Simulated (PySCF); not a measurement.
C₂H₆, triplet, at the geometry of the source list (a higher spin typed on purpose: for a closed-shell molecule this is an excited state).

The PySCF input:
```python
from pyscf import gto, scf, mp

mol = gto.Mole()
mol.atom = '''
    C    -0.75270000    0.10480000   -0.01340000
    C     0.75270000   -0.10480000    0.01340000
    H    -1.21990000   -0.55900000   -0.73750000
    H    -0.99280000    1.13000000   -0.28650000
    H    -1.18600000   -0.09780000    0.96360000
    H     0.99280000   -1.13000000    0.28650000
    H     1.21990000    0.55900000    0.73750000
    H     1.18600000    0.09780000   -0.96360000
'''
mol.basis = '6-311g**'
mol.spin = 2
mol.verbose = 4
mol.build()

mf = scf.UHF(mol)
mf.kernel()

pt = mp.MP2(mf, frozen=3)
pt.kernel()
print('E(MP2) = %.10f' % pt.e_tot)
mf.analyze()
```

What does this run give for the number of basis functions, SCF-reference dipole moment, nuclear repulsion energy, SCF-reference HOMO energy, total energy, MP2 correlation energy?


| Quantity | Result |
|---|---|
| number of basis functions | 72 |
| SCF-reference dipole moment | 0.00 D |
| nuclear repulsion energy | 42.4559 Eh |
| SCF-reference HOMO energy | -1.82 eV |
| total energy | -79.1393 Eh |
| MP2 correlation energy | -0.2777 Eh |

These values belong to the state on which the SCF converged, which isn't shown to be the lowest.
